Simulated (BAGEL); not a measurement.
# [C4H5]+ (SMILES C[c+]1cc1) at HF/6-31G(d) (density fitting with qzvpp-jkfit, spherical functions)

What is the vertical electron affinity of [C4H5]+ at HF/6-31G* (density fitting with qzvpp-jkfit, spherical functions)? 

The calculation is run with BAGEL 1.2.2.

**1. The system as given**

[C4H5]+ has 9 atoms, charge +1, and is taken as a singlet. SMILES: `C[c+]1cc1`. Geometry: relaxed at GFN2-xTB.

Bond lengths: C1–C2 1.424 Å, C2–C3 1.394 Å, C2–C4 1.394 Å, C3–C4 1.364 Å, C1–H5 1.098 Å, C1–H6 1.091 Å, C1–H7 1.091 Å, C3–H8 1.069 Å, C4–H9 1.069 Å. Some angles: C1–C2–C3 150.7°, C1–C2–C4 150.7°, C3–C2–C4 58.6°, C2–C3–C4 60.7°, C2–C4–C3 60.7°, C2–C1–H5 107.7°, C2–C1–H6 111.9°, C2–C1–H7 112.0°, C2–C3–H8 150.3°, C4–C3–H8 149.0°.

**2. The energy at HF/6-31G(d) (density fitting with qzvpp-jkfit, spherical functions)**

calc.json reads:

```json
{ "bagel": [

{
  "title": "molecule",
  "basis": "6-31gs.json",
  "df_basis": "qzvpp-jkfit",
  "angstrom": true,
  "geometry": [
    { "atom": "C", "xyz": [    0.287760,    1.056530,   -0.748320 ] },
    { "atom": "C", "xyz": [   -0.012710,   -0.072660,    0.066140 ] },
    { "atom": "C", "xyz": [    0.288920,   -1.353180,    0.528330 ] },
    { "atom": "C", "xyz": [   -0.826680,   -0.720820,    0.994510 ] },
    { "atom": "H", "xyz": [   -0.218800,    0.916560,   -1.712850 ] },
    { "atom": "H", "xyz": [   -0.108220,    1.980620,   -0.324400 ] },
    { "atom": "H", "xyz": [    1.354140,    1.132640,   -0.964490 ] },
    { "atom": "H", "xyz": [    0.925720,   -2.212240,    0.535820 ] },
    { "atom": "H", "xyz": [   -1.690120,   -0.727440,    1.625270 ] }
  ]
},
{
  "title": "hf",
  "charge": 1
},
{
  "title": "print",
  "file": "orbitals.molden",
  "orbitals": true
}

]}
```

The basis set 6-31G* is read from a file made from the Basis Set Exchange's data (not shown).

Started as:

```sh
$ BAGEL_NUM_THREADS=1 BAGEL calc.json > calc.out
```

Output:

```text
* using 1 threads per process

  ===============================================================
  ===============================================================

  *** Geometry ***

  { "atom" : "C", "xyz" : [      0.543788,      1.996552,     -1.414120 ] },
  { "atom" : "C", "xyz" : [     -0.024018,     -0.137308,      0.124986 ] },
  { "atom" : "C", "xyz" : [      0.545980,     -2.557140,      0.998399 ] },
  { "atom" : "C", "xyz" : [     -1.562199,     -1.362152,      1.879352 ] },
  { "atom" : "H", "xyz" : [     -0.413472,      1.732047,     -3.236817 ] },
  { "atom" : "H", "xyz" : [     -0.204506,      3.742829,     -0.613027 ] },
  { "atom" : "H", "xyz" : [      2.558954,      2.140379,     -1.822622 ] },
  { "atom" : "H", "xyz" : [      1.749357,     -4.180528,      1.012553 ] },
  { "atom" : "H", "xyz" : [     -3.193864,     -1.374662,      3.071315 ] },

  Number of auxiliary basis functions:      390

  Since a DF basis is specified, we compute 2- and 3-index integrals:
    o Being stored without compression. Storage requirement is 0.014 GB

  Number of basis functions:       66
  Number of electrons      :       29

    * METHOD: MOLECULE                             0.11

  *** RHF ***

  === Nuclear Repulsion ===
   102.7254451263

      * DIIS with orbital gradients will be used.

  === RHF iteration (6-31gs.json) ===
      0       -153.98789482          0.01348218           0.02
      1       -154.05677161          0.00358579           0.02
      2       -154.06185366          0.00117935           0.02
      3       -154.06233726          0.00017748           0.02
      4       -154.06235315          0.00007653           0.02
      5       -154.06235538          0.00001859           0.02
      6       -154.06235558          0.00000537           0.02
      7       -154.06235560          0.00000185           0.02
      8       -154.06235560          0.00000063           0.02
      9       -154.06235560          0.00000023           0.02
     10       -154.06235560          0.00000009           0.02
     11       -154.06235560          0.00000002           0.02
     12       -154.06235560          0.00000001           0.02
    * SCF iteration converged.

    * Permanent dipole moment:
           (    0.156725,     0.511057,    -0.327137) a.u.

    * METHOD: HF                                   0.32

    * METHOD: PRINT                                0.01

  ===============================================================
```

Wall time 0.6 s (1 thread of Arm Neoverse V2, shared host); peak memory 0.082 GiB.

**3. Doublet neutral C4H5 at the same level**

hf.json reads:

```json
{ "bagel" : [

{
  "title" : "molecule",
  "basis" : "6-31gs.json",
  "df_basis" : "qzvpp-jkfit",
  "angstrom" : "true",
  "geometry" : [
    { "atom" : "C", "xyz" : [       0.287760,       1.056530,      -0.748320 ] },
    { "atom" : "C", "xyz" : [      -0.012710,      -0.072660,       0.066140 ] },
    { "atom" : "C", "xyz" : [       0.288920,      -1.353180,       0.528330 ] },
    { "atom" : "C", "xyz" : [      -0.826680,      -0.720820,       0.994510 ] },
    { "atom" : "H", "xyz" : [      -0.218800,       0.916560,      -1.712850 ] },
    { "atom" : "H", "xyz" : [      -0.108220,       1.980620,      -0.324400 ] },
    { "atom" : "H", "xyz" : [       1.354140,       1.132640,      -0.964490 ] },
    { "atom" : "H", "xyz" : [       0.925720,      -2.212240,       0.535820 ] },
    { "atom" : "H", "xyz" : [      -1.690120,      -0.727440,       1.625270 ] }
  ]
},

{ "title" : "uhf", "nopen" : 1 },

{ "title" : "print", "file" : "orbitals.molden", "orbitals" : "true" }

]}
```

The basis set 6-31G* is read from a file made from the Basis Set Exchange's data (not shown).

Started as:

```sh
$ BAGEL_NUM_THREADS=1 BAGEL hf.json > hf.out
```

Output:

```text
* using 1 threads per process

  ===============================================================
  ===============================================================

  *** Geometry ***

  { "atom" : "C", "xyz" : [      0.543788,      1.996552,     -1.414120 ] },
  { "atom" : "C", "xyz" : [     -0.024018,     -0.137308,      0.124986 ] },
  { "atom" : "C", "xyz" : [      0.545980,     -2.557140,      0.998399 ] },
  { "atom" : "C", "xyz" : [     -1.562199,     -1.362152,      1.879352 ] },
  { "atom" : "H", "xyz" : [     -0.413472,      1.732047,     -3.236817 ] },
  { "atom" : "H", "xyz" : [     -0.204506,      3.742829,     -0.613027 ] },
  { "atom" : "H", "xyz" : [      2.558954,      2.140379,     -1.822622 ] },
  { "atom" : "H", "xyz" : [      1.749357,     -4.180528,      1.012553 ] },
  { "atom" : "H", "xyz" : [     -3.193864,     -1.374662,      3.071315 ] },

  Number of auxiliary basis functions:      390

  Since a DF basis is specified, we compute 2- and 3-index integrals:
    o Being stored without compression. Storage requirement is 0.014 GB

  Number of basis functions:       66
  Number of electrons      :       29

    * METHOD: MOLECULE                             0.11

  *** Open-shell HF ***

  === Nuclear Repulsion ===
   102.7254451263

      * DIIS with orbital gradients will be used.

  === UHF iteration (6-31gs.json) ===
      0       -154.08639279          0.03314237           0.04
      1       -154.18569024          0.01305328           0.04
      2       -154.19928732          0.00560402           0.04
      3       -154.20293591          0.00132899           0.04
      4       -154.20467145          0.00039785           0.04
      5       -154.20544304          0.00024639           0.04
      6       -154.20589223          0.00022322           0.04
      7       -154.20669839          0.00015891           0.04
      8       -154.20677974          0.00005430           0.04
      9       -154.20684436          0.00005508           0.04
     10       -154.20684971          0.00002385           0.04
     11       -154.20685007          0.00000830           0.04
     12       -154.20685019          0.00000626           0.04
     13       -154.20685032          0.00000437           0.04
     14       -154.20685042          0.00000176           0.04
     15       -154.20685041          0.00000098           0.04
     16       -154.20685042          0.00000065           0.04
     17       -154.20685043          0.00000049           0.04
     18       -154.20685043          0.00000008           0.04
     19       -154.20685043          0.00000005           0.04
     20       -154.20685043          0.00000003           0.04
     21       -154.20685043          0.00000002           0.04
     22       -154.20685043          0.00000001           0.04
    * SCF iteration converged.

    * S^2 (UHF) is 0.9200

    * Permanent dipole moment:
           (   -0.102096,    -0.437568,     0.344539) a.u.

    * METHOD: UHF                                  1.00

    * METHOD: PRINT                                0.01

  ===============================================================
```

Run time: 1.3 s. Hardware: 1 thread of Arm Neoverse V2, shared host; peak memory 0.082 GiB.

**4. What came out**

Level: HF/6-31G* (density fitting with qzvpp-jkfit, spherical functions).

```
                                           quantity          value
                      singlet [C4H5]+: total energy  -154.06236 Eh
                       singlet [C4H5]+: HOMO energy      -19.05 eV
                       singlet [C4H5]+: LUMO energy       -2.49 eV
                     singlet [C4H5]+: HOMO–LUMO gap       16.56 eV
                 doublet neutral C4H5: total energy  -154.20685 Eh
                doublet neutral C4H5: dipole moment         1.44 D
                         doublet neutral C4H5: ⟨S²⟩          0.920
vertical electron affinity (to the doublet neutral)       3.932 eV
```

In words: At fixed nuclei the extra electron is bound by 3.93 eV (379 kJ/mol). ⟨S²⟩ (doublet neutral C4H5) is 0.92 where a pure doublet has 0.75: the reference is spin-contaminated.
